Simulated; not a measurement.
# CH5NSi: energy of protonation at one site in Python

The task is the energy of protonation at one site, for CH5NSi. SMILES: C1N[SiH2]1.

Computed with an electronic-structure code through its Python package. Level of theory: MP2/cc-pVDZ.

### 1 Starting point

Bond lengths: C1–N2 1.420 Å, C1–Si3 1.756 Å, N2–Si3 1.684 Å, C1–H4 1.040 Å, C1–H5 1.111 Å, N2–H6 1.035 Å, Si3–H7 1.538 Å, Si3–H8 1.449 Å. Angles (14 of 15 angles, heavy atoms first): C1–N2–Si3 68.3°, N2–C1–Si3 63.0°, C1–Si3–N2 48.7°, C1–N2–H6 112.1°, Si3–N2–H6 110.0°, N2–C1–H4 117.2°, N2–C1–H5 118.8°, Si3–C1–H4 117.5°, Si3–C1–H5 120.3°, C1–Si3–H7 119.1°, C1–Si3–H8 122.9°, N2–Si3–H7 103.5°, N2–Si3–H8 106.9°, H4–C1–H5 112.0°.

The script reads ch5nsi.xyz:

```xyz
8

C    -0.65550    0.32700   -0.59470
N    -0.28680    0.49190    0.76710
Si    0.50640   -0.81460    0.06100
H    -1.61540   -0.02240   -0.78870
H    -0.33480    1.09260   -1.33270
H     0.37310    1.27860    0.89860
H     1.98990   -0.41490    0.12880
H     0.11530   -1.99540    0.80470
```

### 2 Script

pa_ch5nsi.py

```python
"""Proton affinity of CH5NSi at one site."""

import warnings

import dft as az
import numpy as np

BASIS = "cc-pVDZ"
METHOD = "mp2"
NET_CHARGE = 1
FORCE_TOL = 0.01

warnings.simplefilter("ignore", az.DeckWarning)

geometry = az.Crystal.molecule_from_extxyz("ch5nsi.xyz")

calculation = (
    geometry.calculation()
    .basis(gaussian=BASIS)
    .correlation(METHOD)
)
symbols = [site.symbol for site in geometry.cartesian_sites]
start = np.array([site.position_ang for site in geometry.cartesian_sites], dtype=float)
data = calculation.relax(force_tolerance=0.01).run(threads=1, pin="off").report
end = np.array(data["positions_ang"])

# start the new hydrogen opposite the existing bonds
away = sum((end[1] - end[j]) / np.linalg.norm(end[1] - end[j]) for j in [0, 2, 5]) + np.array([0.15, 0.1, -0.2])
proton = end[1] + 1.0 * away / np.linalg.norm(away)
acid = az.Crystal.molecule()
for symbol, place in zip(symbols, end):
    acid = acid.atom(symbol, place.tolist())
acid = acid.atom("H", proton.tolist())
protonated = (
    acid.calculation()
    .basis(gaussian=BASIS)
    .correlation(METHOD)
    .charge(NET_CHARGE)
    .relax(force_tolerance=FORCE_TOL, max_steps=80)
)
after = protonated.run(threads=1, pin="off").report
xyz = np.array(after["positions_ang"])
reach = np.linalg.norm(xyz[:-1] - xyz[-1], axis=1)
print(f"base {data['free_energy_ev']:.5f} eV, protonated {after['free_energy_ev']:.5f} eV")
print(f"the proton ends {reach.min():.3f} A from {symbols[reach.argmin()]}{reach.argmin()}")
print(f"electronic proton affinity {(data['free_energy_ev'] - after['free_energy_ev']):.3f} eV")
```

### 3 The calls as engine input

The engine receives this input (first run):

```yaml
crystal:
  periodic: [false, false, false]
  atoms:
    - { symbol: C, position_ang: [-0.6555, 0.327, -0.5947] }
    - { symbol: "N", position_ang: [-0.2868, 0.4919, 0.7671] }
    - { symbol: Si, position_ang: [0.5064, -0.8146, 0.061] }
    - { symbol: H, position_ang: [-1.6154, -0.0224, -0.7887] }
    - { symbol: H, position_ang: [-0.3348, 1.0926, -1.3327] }
    - { symbol: H, position_ang: [0.3731, 1.2786, 0.8986] }
    - { symbol: H, position_ang: [1.9899, -0.4149, 0.1288] }
    - { symbol: H, position_ang: [0.1153, -1.9954, 0.8047] }
basis:
  gaussian:
    orbitals: cc-pVDZ
correlation:
  method: mp2
relax:
  f_tol: 0.01
```

### 4 Running it

On the command line:

```bash
> python pa_ch5nsi.py
```

What it wrote:

```text
base -10463.29460 eV, protonated -10473.42039 eV
the proton ends 1.026 A from N1
electronic proton affinity 10.126 eV
```

Wall time 33 s (1 thread of Arm Neoverse V2, shared host); peak memory 0.23 GiB.

### 5 Inputs of later runs

The engine's inputs for the other runs:

Run 2, against run 1:

```diff
@@ -4,8 +4,9 @@
-    - { symbol: C, position_ang: [-0.6555, 0.327, -0.5947] }
-    - { symbol: "N", position_ang: [-0.2868, 0.4919, 0.7671] }
-    - { symbol: Si, position_ang: [0.5064, -0.8146, 0.061] }
-    - { symbol: H, position_ang: [-1.6154, -0.0224, -0.7887] }
-    - { symbol: H, position_ang: [-0.3348, 1.0926, -1.3327] }
-    - { symbol: H, position_ang: [0.3731, 1.2786, 0.8986] }
-    - { symbol: H, position_ang: [1.9899, -0.4149, 0.1288] }
-    - { symbol: H, position_ang: [0.1153, -1.9954, 0.8047] }
+    - { symbol: C, position_ang: [-0.6252043743797908, 0.32925789752055984, -0.6232420513056265] }
+    - { symbol: "N", position_ang: [-0.3586205596625948, 0.5915503275971983, 0.8406086702523029] }
+    - { symbol: Si, position_ang: [0.5818066134970739, -0.7904469695891652, 0.2314598295688318] }
+    - { symbol: H, position_ang: [-1.6635865419818872, 0.041980554989593355, -0.8308029336459117] }
+    - { symbol: H, position_ang: [-0.22017456280589953, 1.049956730400021, -1.3494702675474755] }
+    - { symbol: H, position_ang: [0.13484844101809917, 1.47388551971443, 0.9983277788351412] }
+    - { symbol: H, position_ang: [2.015396066536385, -0.6415719179402622, -0.11300236007243289] }
+    - { symbol: H, position_ang: [0.22773491777861518, -2.1118121426923757, 0.7902213339151708] }
+    - { symbol: H, position_ang: [-0.9330049766643251, 0.7493513747390267, 1.6438404991949345] }
@@ -14,0 +16 @@
+total_charge: 1.0
@@ -18,0 +21 @@
+  max_steps: 80
```

### 6 What the script built

Run 2 starts from these 9 atoms:

```xyz
9

C    -0.625    0.329   -0.623
N    -0.359    0.592    0.841
Si    0.582   -0.790    0.231
H    -1.664    0.042   -0.831
H    -0.220    1.050   -1.349
H     0.135    1.474    0.998
H     2.015   -0.642   -0.113
H     0.228   -2.112    0.790
H    -0.933    0.749    1.644
```

### 7 What each run gave

One row for each of the 2 runs:

```tsv
run	system	energy (eV)	SCF cycles in all	CPU time (s)
1	CH5NSi	-10463.2946	89	15
2	CH6NSi, charge +1	-10473.4204	88	18
```

Totals carry meaning only in balanced differences at one level of theory.

### 8 Path of the relaxation of run 1

The steps of the relaxation:

| step | energy from step 1 (eV) | largest force component (eV/Å) |
| --- | --- | --- |
| 1 | 0.0000 | 4.2361 |
| 2 | -0.6833 | 1.8008 |
| 3 | -0.6505 | 1.3681 |
| 4 | -0.8224 | 0.2740 |
| 5 | -0.8299 | 0.1274 |
| 6 | -0.8310 | 0.0927 |
| 7 | -0.8313 | 0.0327 |
| 8 | -0.8315 | 0.0137 |
| 9 | -0.8315 | 0.0033 |

Step 1 is the start. Step 3 was tried and not accepted.

Before: Bond lengths: C1–N2 1.420 Å, C1–Si3 1.756 Å, N2–Si3 1.684 Å, C1–H4 1.040 Å, C1–H5 1.111 Å, N2–H6 1.035 Å, Si3–H7 1.538 Å, Si3–H8 1.449 Å. Angles (14 of 15 angles, heavy atoms first): C1–N2–Si3 68.3°, N2–C1–Si3 63.0°, C1–Si3–N2 48.7°, C1–N2–H6 112.1°, Si3–N2–H6 110.0°, N2–C1–H4 117.2°, N2–C1–H5 118.8°, Si3–C1–H4 117.5°, Si3–C1–H5 120.3°, C1–Si3–H7 119.1°, C1–Si3–H8 122.9°, N2–Si3–H7 103.5°, N2–Si3–H8 106.9°, H4–C1–H5 112.0°.

After: Bond lengths: C1–N2 1.511 Å, C1–Si3 1.855 Å, N2–Si3 1.779 Å, C1–H4 1.097 Å, C1–H5 1.100 Å, N2–H6 1.023 Å, Si3–H7 1.482 Å, Si3–H8 1.478 Å. Angles (14 of 15 angles, heavy atoms first): C1–N2–Si3 68.1°, N2–C1–Si3 62.8°, C1–Si3–N2 49.1°, C1–N2–H6 112.6°, Si3–N2–H6 117.9°, N2–C1–H4 113.3°, N2–C1–H5 117.4°, Si3–C1–H4 123.0°, Si3–C1–H5 117.4°, C1–Si3–H7 117.5°, C1–Si3–H8 123.9°, N2–Si3–H7 120.9°, N2–Si3–H8 116.0°, H4–C1–H5 113.3°.

### 9 Path of the relaxation of run 2

Step by step:

| step | energy from step 1 (eV) | largest force component (eV/Å) |
| --- | --- | --- |
| 1 | 0.0000 | 2.9289 |
| 2 | -0.4899 | 1.9719 |
| 3 | -0.6354 | 0.8541 |
| 4 | -0.6523 | 0.6489 |
| 5 | -0.6611 | 0.1422 |
| 6 | -0.6695 | 0.2533 |
| 7 | -0.6741 | 0.0157 |
| 8 | -0.6741 | 0.0112 |
| 9 | -0.6741 | 0.0064 |

Step 1 is the start.

Before: Bond lengths: C1–N2 1.511 Å, C1–Si3 1.855 Å, N2–Si3 1.779 Å, C1–H4 1.097 Å, C1–H5 1.100 Å, N2–H6 1.023 Å, Si3–H7 1.482 Å, Si3–H8 1.478 Å, N2–H9 1.000 Å. Angles (14 of 18 angles, heavy atoms first): C1–N2–Si3 68.1°, N2–C1–Si3 62.8°, C1–Si3–N2 49.1°, C1–N2–H6 112.6°, C1–N2–H9 134.8°, Si3–N2–H6 117.9°, Si3–N2–H9 134.5°, N2–C1–H4 113.3°, N2–C1–H5 117.4°, Si3–C1–H4 123.0°, Si3–C1–H5 117.4°, C1–Si3–H7 117.5°, C1–Si3–H8 123.9°, N2–Si3–H7 120.9°.

After: Bond lengths: C1–N2 1.532 Å, C1–Si3 1.854 Å, N2–Si3 1.899 Å, C1–H4 1.096 Å, C1–H5 1.096 Å, N2–H6 1.026 Å, Si3–H7 1.469 Å, Si3–H8 1.469 Å, N2–H9 1.026 Å. Angles (14 of 18 angles, heavy atoms first): C1–N2–Si3 64.4°, N2–C1–Si3 67.4°, C1–Si3–N2 48.2°, C1–N2–H6 115.4°, C1–N2–H9 115.4°, Si3–N2–H6 121.9°, Si3–N2–H9 121.9°, N2–C1–H4 112.3°, N2–C1–H5 112.3°, Si3–C1–H4 120.6°, Si3–C1–H5 120.6°, C1–Si3–H7 118.9°, C1–Si3–H8 118.9°, N2–Si3–H7 110.5°.

### 10 Summary of results

```
                             quantity        value
           electronic proton affinity    10.126 eV
                        runs compared            2
     moves of the relaxation of run 1            7
               energy gained in run 1     0.832 eV
last largest force component of run 1  0.0033 eV/Å
     moves of the relaxation of run 2            8
               energy gained in run 2     0.674 eV
last largest force component of run 2  0.0064 eV/Å
```

What this shows: Run 1: After 7 moves the largest shift is 0.332 Å, of atom 7 (H). Run 2: After 8 moves the largest shift is 0.224 Å, of atom 9 (H). The proton is put on one chosen atom, which needn't be the most basic site, so the molecule's proton affinity can be higher; the ends are stationary points, not checked by frequencies, and zero-point and thermal terms count only where printed.
